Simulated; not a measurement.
Molecule: sulfur dioxide, SO₂, charge 0, multiplicity 1. 
Geometry from a B3LYP-D3(BJ)/def2-TZVP optimisation:
SMILES: O=[S+][O-]
```xyz
3

S      0.0030    -0.0061     0.3657
O      0.0167     1.2445    -0.3451
O     -0.0228    -1.2322    -0.3863
```
Charge 0, spin multiplicity 1.

Wanted: vertical electron affinity (to the doublet state of charge -1; a negative value means that the extra electron is unbound and the number depends on the basis; each state is the SCF solution reached for its spin; for the singlet the Hartree-Fock reference is unstable and T1 is 0.021), in eV. Cores are frozen in the correlated levels unless marked. Open shells are spin-unrestricted. Spin-orbit coupling is left out. No relativistic terms. Anions need diffuse functions: aug- sets have them; def2-D sets add few. CBS(X,Y): correlation extrapolated as X^-3; Hartree-Fock from the larger set. The bracket is a focal-point correction in the basis named.

```tsv
level	program	vertical electron affinity (eV)
HF/aug-cc-pV(D+d)Z	unnamed code	0.88
HF/aug-cc-pV(T+d)Z	unnamed code	0.89
HF/aug-cc-pV(Q+d)Z	unnamed code	0.89
SVWN5/def2-TZVPD	unnamed code	0.94
B3LYP/def2-TZVPD	unnamed code	1.05
PBE0/def2-TZVPD	unnamed code	1.02
BHLYP/def2-TZVPD	unnamed code	1.17
```

Question: What does RI-MP2/CBS(aug-cc-pV(T+d)Z,aug-cc-pV(Q+d)Z)+[CCSD(T)-MP2]/aug-cc-pV(T+d)Z give?

Answer: 0.84 eV
